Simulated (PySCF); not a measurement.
## Vertical excitation energies

Species: benzyl fluoride, C₇H₇F.
SMILES with atom numbers: `[F:1][CH2:2][c:3]1[cH:4][cH:5][cH:6][cH:7][cH:8]1` (hydrogens: H9, H10 on C2; H11 on C4; H12 on C5; H13 on C6; H14 on C7; H15 on C8)

The calculation used PySCF, TDDFT CAM-B3LYP/def2-SVPD, vertical, gas phase, core orbitals frozen in the response. The structure is a single GFN2-xTB conformer in the gas phase; no vibrational or solvent corrections. Torsions of this conformer, `[F:1][CH2:2][c:3]1[cH:4][cH:5][cH:6][cH:7][cH:8]1`: F1–C2–C3–C4 180°.

| state | E (eV) | E (kJ/mol) | λ (nm) | f | main configurations (H = HOMO, L = LUMO) |
| --- | --- | --- | --- | --- | --- |
| S1 | 5.50 | 531 | 225.3 | 0.0020 | H→L (30%), H→L+1 (26%), H-1→L (24%) |
| S2 | 6.17 | 596 | 200.8 | 0.020 | H→L (36%), H→L+1 (25%), H-1→L (23%) |
| S3 | 7.11 | 686 | 174.4 | 0.491 | H-1→L+1 (58%), H→L (28%) |
| S4 | 7.11 | 686 | 174.3 | 0.047 | H→L+2 (83%) |
| S5 | 7.14 | 689 | 173.6 | 0.693 | H-1→L (50%), H→L+1 (45%) |
| S6 | 7.33 | 708 | 169.1 | 0.0018 | H-1→L+2 (83%), H-1→L+3 (11%) |
| S7 | 7.64 | 737 | 162.2 | 0.013 | H→L+3 (88%) |
| S8 | 7.83 | 756 | 158.3 | 0.0019 | H→L+4 (79%), H-1→L+3 (9%) |

Triplets, Tamm–Dancoff:

```csv
state,E (eV),λ (nm),"main configurations (H = HOMO, L = LUMO)"
T1,4.14,299.2,"H→L (36%), H-1→L (21%), H→L+1 (20%)"
T2,4.84,256.2,"H→L (54%), H-1→L+1 (32%), H→L+1 (11%)"
T3,4.86,255.1,"H-1→L (48%), H→L+1 (47%)"
```

The lowest singlet lies at 5.50 eV (225 nm, ultraviolet) and is very weak; its leading configuration is HOMO→LUMO (30%). The strongest level in the table is S5 at 7.14 eV (174 nm, f = 0.693). S3/S4 lie within about 0.01 eV of each other. Löwdin shares by element: HOMO carbon 67% or more (atoms not listed hold the other 33%); LUMO carbon 68% or more (atoms not listed hold the other 32%). Of the 8 states listed, 5 reach f = 0.01 and none stays under 0.0005. Weighted by f, the mean energy of these states is 7.12 eV. The listed states span 2.33 eV, and the widest gap between neighbours is 0.93 eV (S2 to S3). Only the lowest 8 singlets were computed, as vertical energies without vibronic structure.

The TDDFT CAM-B3LYP/def2-SVPD run behind this (15 atoms in its input) took 32 s on one thread (processor not recorded).
